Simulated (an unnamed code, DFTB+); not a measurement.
Elastic constant C12 (GPa) of solids drawn from the class of elemental solids other than molecular ones, at two levels: GFN1-xTB as cut by DFTB+ (DFTB+), and r²SCAN (plane waves, PAW; the unnamed code).

```json
[
 {"solid": "hcp Re", "GFN1-xTB as cut by DFTB+": "65.6", "r²SCAN": "292", "shift (%)": "+345"},
 {"solid": "fcc Rh", "GFN1-xTB as cut by DFTB+": "137", "r²SCAN": "199", "shift (%)": "+45"},
 {"solid": "hcp Os", "GFN1-xTB as cut by DFTB+": "121", "r²SCAN": "237", "shift (%)": "+96"},
 {"solid": "hcp Tc", "GFN1-xTB as cut by DFTB+": "88.4", "r²SCAN": "242", "shift (%)": "+174"},
 {"solid": "hcp Ru", "GFN1-xTB as cut by DFTB+": "96.4", "r²SCAN": "198", "shift (%)": "+105"},
 {"solid": "hcp Zr", "GFN1-xTB as cut by DFTB+": "19.8", "r²SCAN": "65.1", "shift (%)": "+229"},
 {"solid": "hcp Be", "GFN1-xTB as cut by DFTB+": "38.4", "r²SCAN": "18.6", "shift (%)": "-52"},
 {"solid": "fcc Cu", "GFN1-xTB as cut by DFTB+": "69.8", "r²SCAN": "143", "shift (%)": "+105"},
 {"solid": "fcc Ir", "GFN1-xTB as cut by DFTB+": "137", "r²SCAN": "249", "shift (%)": "+82"}
]
```

The shifts run from -52 % to +345 %, with a median of +105 %.

Over all 9 rows r²SCAN is the larger in 8.

The unnamed code's runs of these crystals have no spin polarisation. A magnetic state wasn't tried for fcc Rh with meta-GGA or hybrid levels, which favour moments.

Spin–orbit coupling is left out, also for the solids with elements from indium on (hcp Re, hcp Os, fcc Ir); its size isn't shown.

Each level is taken at its own relaxed cell. Caveats: codes differ in how they cut the long-range tail of xTB's charge interaction in a crystal, so the value belongs to this code (GFN1-xTB as cut by DFTB+: hcp Re, fcc Rh, hcp Os, hcp Tc, hcp Ru, hcp Zr and 3 more); the method was fitted mainly to molecules (GFN1-xTB as cut by DFTB+: hcp Re, fcc Rh, hcp Os, hcp Tc, hcp Ru, hcp Zr and 3 more); the relaxed volume lies over a fifth from the starting cell (GFN1-xTB as cut by DFTB+: hcp Zr, hcp Be). The unnamed code's density-functional and Hartree–Fock values are scalar-relativistic unless marked +SOC, with PAW data made under PBE.
